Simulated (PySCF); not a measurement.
Compound: 1-chloro-2-methylpropene, C₄H₇Cl.
Bonds: C1–C2, C2–C3, C2–C4 (double), C4–Cl5. Hydrogens: H6, H7, H8 on C1; H9, H10, H11 on C3; H12 on C4.

Method: TDDFT CAM-B3LYP/def2-SVPD, vertical, gas phase, core orbitals frozen in the response in PySCF. Isolated species at its GFN2-xTB geometry, gas phase.

Question: Predict the UV-vis stick spectrum at this level.

Answer: 

```csv
state,λ (nm),E (eV),f,symmetry,"main configurations (H = HOMO, L = LUMO)"
S1,188.6,6.58,0.0001,–,"H→L (56%), H→L+2 (27%)"
S2,184.8,6.71,0.0046,A″,"H→L+2 (52%), H→L (33%)"
S3,181.9,6.82,0.408,A′,H→L+1 (96%)
S4,164.6,7.53,0.0050,A″,H→L+3 (88%)
S5,159.8,7.76,0.0002,–,H-1→L+1 (95%)
S6,155.8,7.96,0.0011,–,"H→L+4 (63%), H→L+8 (16%), H→L+2 (9%)"
S7,152.1,8.15,0.011,A′,"H-1→L+2 (75%), H-1→L+4 (10%)"
S8,148.8,8.33,0.023,A′,H→L+5 (97%)
```

Triplets (Tamm–Dancoff): T1 4.23 eV, H→L+1 (91%); T2 6.15 eV, H→L+2 (59%), H→L+8 (12%), H→L (9%); T3 6.56 eV, H→L (79%), H→L+2 (9%).

The lowest singlet lies at 6.58 eV (189 nm, vacuum ultraviolet) and is dark (f under 0.0005); its leading configuration is HOMO→LUMO (56%). The most intense listed level is S3 at 6.82 eV (182 nm, f = 0.408), 0.24 eV above S1. Löwdin shares by element: HOMO carbon 60% or more, chlorine 28%; LUMO carbon 37% or more, hydrogen 15% or more (atoms not listed hold the other 48%). The listed states span 1.76 eV, and the widest gap between neighbours is 0.72 eV (S3 to S4). Of the 8 states listed, 3 reach f = 0.01 and 2 stay under 0.0005. Weighted by f, the mean energy of these states is 6.94 eV. Symmetry labels in Cs follow from the direction of the transition dipole and are given only for states with f of 0.002 or more. Singlets were solved by full linear response, triplets in the Tamm–Dancoff approximation.

Cost: the TDDFT CAM-B3LYP/def2-SVPD run behind this (12 atoms in its input) took 14 s on one thread (processor not recorded).
